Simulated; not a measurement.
`NC#CF` + H₂ → `C#CF` + NH₃ at 600 K and 1 bar (hydrogenolysis of a C–N bond).

Computed with an electronic-structure code on PBE0-D4/def2-TZVP structures; ΔE is electronic, products minus reactants. CBS: MP2 limit from def2 TZ/QZ plus the TZ coupled-cluster correction, frozen cores. This one scheme is used for every species. One conformer a species, not always the lowest.

```tsv
species	CCSD(T)/CBS energy (Eh)	H − E (kJ/mol)	S (J/(mol·K))
`NC#CF`	-231.67987	138.6	333.8
H₂	-1.17544	43.9	150.8
`C#CF`	-176.38388	82.8	269.3
NH₃	-56.50880	112.4	219.5
```

H − E and S are ideal-gas, rigid-rotor, harmonic terms from PBE0-D4/def2-TZVP, for one conformer and one mirror image of each species. For small species the MP2-based limit differs from directly extrapolated CCSD(T) by up to some mEh (0.8 for H₂); such offsets cancel only in part. 1 Eh = 2625.50 kJ/mol, R = 8.31446 J/(mol·K).

**Question.** By hand: ΔE, ΔH, ΔS and ΔG.

**Answer.** ΔE = (-176.38388) + (-56.50880) − (-231.67987) − (-1.17544) = -0.03737 Eh = -98.1 kJ/mol. Δ(H − E) = 82.8 + 112.4 − 138.6 − 43.9 = 12.7, so ΔH = -85.4 kJ/mol. ΔS = 269.3 + 219.5 − 333.8 − 150.8 = 4.2 J/(mol·K). ΔG = -85.4 − 600 × (4.2)/1000 = -87.9 kJ/mol.

**Question.** By hand: the equilibrium constant, and the temperature at which ΔG would vanish if ΔH and ΔS stayed fixed.

**Answer.** log₁₀ K = −ΔG/(RT ln 10) = 7.7. ΔH and −TΔS have one sign here, so there is no such temperature.

The number of gas molecules stays the same, so ΔS is small and ΔH decides. A doubt of 5 kJ/mol in ΔE shifts log₁₀ K by 0.4 here. Other conformers and mirror images would add mixing entropy, several J/(mol·K) or more a flexible species. These are equilibria of isolated gas molecules and say nothing of rates. Largest T1 diagnostic: 0.013 (customary marks: 0.02 for closed shells, 0.045 for open ones).

ΔS is within the doubt of such terms, so its sign, and with it that verdict, could turn.

Wall-clock times of runs on species here (2 to 6 atoms): PBE0-D4/def2-TZVP relaxation (4 runs), 0.15 to 14 s each; PBE0-D4/def2-TZVP vibrational analysis (4 runs), 0.15 to 45 s each. They ran on 2 threads of AMD EPYC 7R13 or Intel Xeon 6975P-C (where recorded). Some hosts were shared, so the times are rough. The program was a development build.
